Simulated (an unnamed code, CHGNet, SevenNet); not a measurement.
Rock-salt YN: properties by level of theory

```csv
level (code),TO(Γ) frequency (cm⁻¹),elastic constant C11 (GPa),elastic constant C44 (GPa),Voigt–Reuss–Hill shear modulus (GPa)
CHGNet-r²SCAN,232,234,65.2,59.9
SevenNet-0,239,280,92.8,92.9
HSE06 (unnamed code),201,335,136,131
LC-ωPBE (unnamed code),240,355,145,139
PBE0 (unnamed code),202,336,137,131
```

The unnamed code's density-functional and Hartree–Fock values are scalar-relativistic unless marked +SOC, with PAW data made under PBE.

Unless a cell is named, each level is at its own relaxed cell (CHGNet-r²SCAN 14.68, SevenNet-0 14.89, HSE06 14.54, LC-ωPBE 14.50, PBE0 14.55 Å³/atom).

The computed numbers hold no vibrational or temperature effects.

The unnamed code is an electronic-structure program.
